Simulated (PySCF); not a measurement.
Results of a calculation; reference values are marked as such.
## C4H12P

The system: C4H12P, a small molecule; neutral, doublet. The structure, one conformer, was relaxed in the gas phase by PBE0-D3(BJ)/def2-SVP. No frequency run checks that it is a minimum.

SMILES: C[P](C)(C)C

```xyz
17

P    -0.080    0.050    0.393
C     0.799    1.798    0.640
C     1.347   -0.741   -0.465
C    -1.198    0.588   -0.970
C    -1.043   -1.629    0.765
H     0.054    2.503    1.037
H     1.600    1.676    1.385
H     1.224    2.194   -0.300
H     1.812   -0.041   -1.174
H     1.032   -1.646   -1.002
H     2.105   -1.027    0.281
H    -0.735    1.382   -1.572
H    -1.452   -0.260   -1.622
H    -2.133    0.980   -0.541
H    -2.012   -1.377    1.222
H    -1.207   -2.233   -0.145
H    -0.453   -2.207    1.491
```
Atoms count from 1 in this order.

EPR values by unrestricted B3LYP, IGLO-III on C P, pcH-1 on H.

(1) Predict g and the largest hyperfine couplings. Where does the spin sit?

(2) How do the isotropic couplings move with BHandHLYP?

Results:

(1) g = 2.0020, 2.0028, 2.0053. The spin sits on P1 (53 %, bonded to 4 C) by Mulliken populations.
| atom | isotope | isotropic (MHz) | dipolar, principal values (MHz) |
| --- | --- | --- | --- |
| P1 | 31P | 1369.5 | -145.0, -74.2, 219.2 |
| C2 | 13C | 258.1 | -21.4, -19.8, 41.2 |
| C5 | 13C | 257.1 | -21.3, -19.6, 40.9 |
| H16 | 1H | 51.0 | -10.9, -1.1, 12.0 |
| H8 | 1H | 50.8 | -10.9, -1.1, 12.0 |
| H6 | 1H | -16.2 | -11.4, -4.4, 15.8 |

(2) P1 1369.5 to 1398.8 MHz, C2 258.1 to 269.7 MHz, C5 257.1 to 268.7 MHz, H16 51.0 to 50.1 MHz.

Of two timed runs behind this (inputs of 17 atoms), the shorter took 78 s of wall time and the longer 85 s, on one thread of Arm Neoverse V1. The hosts were shared, so the times are rough.
